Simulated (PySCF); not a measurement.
Spectrum to structure. Theory: TDDFT CAM-B3LYP/aug-cc-pVTZ, vertical, gas phase, core orbitals frozen in the response (PySCF 2.14.0, density-fitted response routines). Geometries: PBE0-D3(BJ)/def2-TZVP, one conformer each.

```json
{"state": "S1", "ν̃ (cm⁻¹)": "36160", "f": "0.0002", "main configurations (H = HOMO, L = LUMO)": "H→L (97%)"}
{"state": "S2", "ν̃ (cm⁻¹)": "47820", "f": "0.0000", "main configurations (H = HOMO, L = LUMO)": "H-1→L (90%), H→L+5 (9%)"}
{"state": "S3", "ν̃ (cm⁻¹)": "60460", "f": "0.0003", "main configurations (H = HOMO, L = LUMO)": "H-4→L (97%)"}
{"state": "S4", "ν̃ (cm⁻¹)": "65410", "f": "0.218", "main configurations (H = HOMO, L = LUMO)": "H-2→L (91%)"}
{"state": "S5", "ν̃ (cm⁻¹)": "66470", "f": "0.0000", "main configurations (H = HOMO, L = LUMO)": "H-3→L (92%)"}
{"state": "S6", "ν̃ (cm⁻¹)": "70560", "f": "0.0000", "main configurations (H = HOMO, L = LUMO)": "H→L+1 (89%)"}
{"state": "S7", "ν̃ (cm⁻¹)": "71070", "f": "0.0000", "main configurations (H = HOMO, L = LUMO)": "H-5→L (52%), H→L+5 (35%)"}
{"state": "S8", "ν̃ (cm⁻¹)": "74710", "f": "0.0000", "main configurations (H = HOMO, L = LUMO)": "H→L+5 (48%), H-5→L (42%)"}
{"state": "S9", "ν̃ (cm⁻¹)": "77520", "f": "0.102", "main configurations (H = HOMO, L = LUMO)": "H→L+2 (68%), H-1→L+1 (12%), H→L+4 (8%)"}
{"state": "S10", "ν̃ (cm⁻¹)": "79460", "f": "0.0058", "main configurations (H = HOMO, L = LUMO)": "H→L+3 (96%)"}
```

Triplets computed (Tamm–Dancoff): 3.89, 5.41, 5.62, 6.03 eV.

Problem. Which structure fits?
A. `O=C(F)C(=O)F`
B. `CC(F)(F)F`
C. `C(F)(F)CF`

Solution. A. Its S1, at 4.48 eV, is the lowest among the candidates; the nearest of the others has S1 at 8.99 eV. S1 is HOMO→LUMO (97%). Löwdin shares by element: HOMO oxygen 67%, carbon 22%; LUMO carbon 50%, oxygen 40%. At the same level the other candidates give, for their lowest levels:
- `CC(F)(F)F`: 10.12 eV (f 0.057); 10.61 eV (f 0.073 summed over 2 states); 10.93 eV (f 0.000); 11.07 eV (f 0.048 summed over 2 states); 11.20 eV (f 0.000); T1 9.97 eV; HOMO -12.53, LUMO 0.19 eV
- `FCC(F)F`: 8.99 eV (f 0.004); 9.02 eV (f 0.011); 9.34 eV (f 0.010); 9.48 eV (f 0.080); 9.81 eV (f 0.017); T1 8.61 eV; HOMO -11.37, LUMO 0.28 eV

Shape of the structure used: `[O:1]=[C:2]([F:3])[C:4](=[O:5])[F:6]`: O1–C2–C4–O5 180°.

Time and hardware: 3 timed runs behind this (TDDFT CAM-B3LYP/aug-cc-pVTZ; inputs of 6 to 8 atoms) took 22 to 30 s of wall time each, on one thread of various AMD EPYC, Arm Neoverse and Intel Xeon processors. The hosts were shared, so the times are rough.
